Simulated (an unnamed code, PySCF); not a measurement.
Gas-phase reaction (SMILES): NC1CC1 + 4 [H][H] (H2) → 3 C (CH4) + N (NH3); energy of full hydrogenation.

Geometries: B3LYP-D3(BJ)/def2-TZVP minima from the unnamed code, one conformer each, not searched for the lowest. Valence correlation only, unless marked. Spin-orbit coupling is left out. No relativistic terms. Basis-set limits of correlation are two-point, X^-3; Hartree-Fock from the larger set. The bracket is a focal-point correction in the basis named. Thermal terms are rigid-rotor harmonic-oscillator values from B3LYP-D3(BJ) frequencies (PySCF) at 298.15 K and 1 atm. 1 Eh = 627.5095 kcal/mol.

```csv
species,"E, RI-MP2/CBS(aug-cc-pVTZ,aug-cc-pVQZ)+[CCSD(T)-MP2]/aug-cc-pVTZ (unnamed code) (Eh)","E, r2SCAN-D4/def2-TZVPD (unnamed code + dftd4) (Eh)",H - E (Eh),G - E (Eh)
NC1CC1,-173.03290,-173.20661,0.10391,0.07222
[H][H] (H2),-1.17524,-1.17100,0.01336,-0.00144
C (CH4),-40.46129,-40.49957,0.04840,0.02728
N (NH3),-56.50756,-56.54744,0.03799,0.01614
```

Task: Work out ΔE and ΔH, ΔG, ΔS and the equilibrium constant at 298.15 K at the first level, then ΔH at the second.

Result: 
1. ΔE = [3×(-40.46129) + (-56.50756)] - [(-173.03290) + 4×(-1.17524)] = -0.15757 Eh = -98.9 kcal/mol at RI-MP2/CBS(aug-cc-pVTZ,aug-cc-pVQZ)+[CCSD(T)-MP2]/aug-cc-pVTZ.
2. The terms H - E add up to 0.02584 Eh, so ΔH = (-0.15757 + (0.02584))×627.5095 = -82.7 kcal/mol.
3. The terms G - E add up to 0.03152 Eh, so ΔG = -79.1 kcal/mol, and ΔS = (0.02584 - (0.03152))×627509.5/298.15 = -12.0 cal/(mol K).
4. log10 K = -ΔG/(RT ln 10) = 58.0, with RT ln 10 = 1.3642 kcal/mol.
5. At r2SCAN-D4/def2-TZVPD the same steps give ΔE = -97.6 and ΔH = -81.4 kcal/mol, a shift of +1.3 from the first level.
6. Tabulated enthalpies of formation (NC1CC1 18.4 kcal/mol, CRC Handbook; [H][H] (H2) 0.0 kcal/mol, zero by definition; C (CH4) -17.8 kcal/mol, ATcT 1.112; N (NH3) -10.9 kcal/mol, ATcT 1.112) give ΔH = -82.7, so the errors are +0.0 and +1.3 kcal/mol; the tables hold anharmonic motion, scalar relativity, and any other conformers, which both levels lack, and core correlation, which the frozen-core level lacks. G2/97 and CRC values are older and not checked against later work.
